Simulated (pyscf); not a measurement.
Elementary routes open to F–Ga [singlet] + hydrogen chloride (HCl) in the gas phase (singlet surface):
A. Cl–Ga [singlet] + hydrogen fluoride (HF) (F–Ga, Cl–H broken; Cl–Ga, F–H formed)
B. F–GaH–Cl (Cl–H broken; Cl–Ga, Ga–H formed)

PySCF, gas phase, ωB97X-D3(BJ)/def2-SVP geometries. MP2 and CC: frozen core, UHF for open shells. ΔMP2 is the change of the MP2 total energy from the triple- to the quadruple-zeta basis.

### Question
Rank the routes by free-energy barrier at 600 K, lowest first, for CCSD(T)/def2-TZVPP + ΔMP2(QZVPP) energies (ideal gas, 1 atm, RRHO with modes under 100 cm⁻¹ raised to 100, one conformer, R ln 2 for chiral ones without a mode under 150 cm⁻¹).

### Answer
A (16.5 kcal/mol), B (47.7 kcal/mol)

Route A is the fastest of these, ahead of the next by 31.2 kcal/mol. The most stable products are those of B (ΔG = -6.0 kcal/mol), whose barrier is 31.2 kcal/mol higher: the kinetic and the thermodynamic product differ. At 1200 K A is still the fastest. A: On the reactant side the descent ends in a complex, 7.2 kcal/mol under the separated species and 3.5 kcal/mol under the saddle at ωB97X-D3(BJ)/def2-TZVP. On the product side the descent ends in a bound adduct, 8.2 kcal/mol under the separated species and 10.8 kcal/mol under the saddle at ωB97X-D3(BJ)/def2-TZVP. Only these routes are compared; each barrier is that of the saddle found, and lower ones may exist. The CCSD(T) − MP2 part came from the unnamed code, without density fitting, on the same reference. The frozen core leaves the outer d or s,p core shells of the metals and heavy elements correlated in the MP2 and CC values, and def2-TZVPP describes them poorly, which can shift differences by a few kcal/mol. Elements up to Kr have no core potential and no relativistic terms here.
